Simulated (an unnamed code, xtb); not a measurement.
## C5H11Cl: 8 structures ranked

8 gas-phase structures of C5H11Cl, found in a search over its isomers (lower ones may exist). Each was relaxed with GFN2-xTB; where two conformers were screened, the lower at r2SCAN-D4/def2-SVP is listed:

A. `CC(C)CCCl`, a singlet
B. `CC[C@H](C)CCl`, a singlet
C. `CC(C)[C@H](C)Cl`, a singlet
D. `CCC(C)(C)Cl`, a singlet
E. `CC(C)(C)CCl`, a singlet
F. `CCCCCCl`, a singlet
G. `CCC(Cl)CC`, a singlet
H. `CCC[C@H](C)Cl`, a singlet

Which do you expect lowest at r2SCAN-D4/def2-SVP, and how would the others follow?

Calculated order at r2SCAN-D4/def2-SVP: D (0.0), C (8.4), G (10.3), H (12.1), E (12.2), B (19.8), A (21.8), F (26.5) kJ/mol. Less than 1 kcal/mol parts C and G; G and H; H and E; B and A, so the order within those pairs means little.

Energies above the lowest of each column, in kJ/mol; the last columns are at B3LYP/6-31G* geometries and were run for some of them only (a dash: not run or not comparable):

| structure | GFN2-xTB | HF/STO-3G | r2SCAN-D4/def2-SVP | B3LYP/6-31G* | CCSD(T)/def2-SVP + ΔMP2/def2-TZVPP |
| --- | --- | --- | --- | --- | --- |
| D | 0.0 | 0.2 | 0.0 | 0.0 | 0.0 |
| C | 10.0 | 5.4 | 8.4 | 5.7 | – |
| G | 12.5 | 1.2 | 10.3 | 3.1 | 10.9 |
| H | 12.0 | 0.0 | 12.1 | 2.2 | 11.6 |
| E | 9.1 | 8.0 | 12.2 | – | – |
| B | 21.6 | 10.5 | 19.8 | – | – |
| A | 21.1 | 9.9 | 21.8 | – | – |
| F | 25.2 | 6.1 | 26.5 | – | – |

Every level run on D puts it lowest or level with the lowest. Flexible structures stand in one conformer each, not always the lowest. Frequencies (B3LYP/6-31G*) were run for D, G, H alone. ΔMP2 is the change of the MP2 energy from the smaller to the larger basis.

Over these structures GFN2-xTB departs from r2SCAN-D4/def2-SVP by 1.4 kJ/mol on average once a common shift is removed. The r2SCAN-D4/def2-SVP energy: about 3.3 s on a shared host (unnamed code, xtb 6.7.1 (Pople sets with spherical d functions)).

Hardware used for the timed runs behind this: 2 threads of Arm Neoverse V2. The machines were shared, and the unnamed code was a development build.
